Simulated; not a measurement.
A run for the program: R-wB97X-V/def2-TZVPPD on NH3 (SMILES N) with ghost functions, monomers drawn apart or pushed together. Files ending in .json are basis or fitting sets from the Basis Set Exchange.

Input:
```yaml
crystal:
  periodic: [false, false, false]
  atoms:
    - {symbol: N, position_ang: [0.28885448, -0.02672150, 3.43037527]}
    - {symbol: H, position_ang: [0.64647197, 0.81678742, 3.87039177]}
    - {symbol: H, position_ang: [-0.48200659, -0.37683787, 3.99269575]}
    - {symbol: H, position_ang: [1.02918353, -0.72455576, 3.45072422]}
basis:
  gaussian:
    orbitals: def2-TZVPPD.json
    ghost_atoms:
      - {symbol: F, position_ang: [1.22790596, 0.74733588, 0.62885291]}
      - {symbol: Al, position_ang: [-0.27664925, 0.27816578, 1.18905317]}
      - {symbol: F, position_ang: [-0.70809469, -1.29944758, 0.83887727]}
      - {symbol: H, position_ang: [-1.41821794, 1.36067674, 1.21564083]}
hamiltonian:
  xc: {name: wB97X-V}
scf: {lower_state_search: off}
```

Program output:

```
WARN dft: RAYON_NUM_THREADS=1 ignored (pool sized by the plan → 1); use --threads N
Functional definition: wB97X-V
these checks for a lower state are left out or cut short: stability, starts, cluster_reference, orbital_swaps, neighbouring_geometries, increment
integrals: 0.20 GiB planned
1089 factors; their error is unknown
integrals: 0.23 GiB planned
326 factors; integrals over basis functions are off by at most 3.8e-5 eV
mean field: 1.36 GiB planned
mean field evaluation 1: about -1535.8352 eV, gradient 4.3e1 eV
mean field evaluation 2: about -1536.3147 eV, gradient 3.9e1 eV
mean field evaluation 4: about -1539.1869 eV, gradient 2.4e-1 eV
mean field evaluation 8: about -1539.1863 eV, gradient 2.7e-2 eV
mean field -1539.18634449 eV, -56.5640548622 hartree, gradient 5.0e-6 eV, S^2 0.000000; 0 other end points of the search recorded, 0 dependent functions left out
reference -1539.18634264 eV, -56.5640547941 hartree; 5, 5 occupied and 228, 228 virtual orbitals, 1089 factors
Total energy: -1539.18634264 eV, -56.5640547941 hartree
Checks for a lower state left out: stability, starts, cluster_reference, orbital_swaps, neighbouring_geometries, increment
```

The run converged.

Cost: around 6 core-seconds (rough).
